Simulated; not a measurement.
# Structure relaxation of CdBi

Computed with an electronic-structure code, DFT PBE, scalar-relativistic, plane waves, PAW. Cutoff 420 eV, Γ-centred k mesh, Gaussian smearing, no spin polarisation in the final step.

This is the end of a relaxation of cell and atoms.

```
Cd Bi
1.0
     0.00000    3.10095    3.10095
     3.10095    0.00000    3.10095
     3.10095    3.10095    0.00000
Cd Bi
1 1
Direct
  0.00000 0.00000 0.00000
  0.50000 0.50000 0.50000
```

Energies over the elements count from the elements' standard structures at the same level, with no empirical corrections.

(1) What space group does it have?

(2) What is its formation energy per atom?

(3) Is it a metal?

## Answers

(1) Fm-3m (No. 225). Conventional cell: a = 6.202 Å. Cd has 6 Bi at 3.10 Å; Bi is coordinated by 6 Cd at 3.10 Å.

(2) 0.11 eV/atom.

(3) Yes, bands cross the Fermi level on the 16×16×16 mesh.

The final run used a 16×16×16 mesh on its 2-atom cell and 0.10 eV smearing. The k mesh leaves about 4 meV/atom of noise in metals. Spin–orbit coupling is left out. The cell came from a trial start, so CdBi may not exist in this structure.

Cost: 3 runs of about 0.73 core-minutes in all, on AMD EPYC 7B13 (Zen 3) (shared hosts).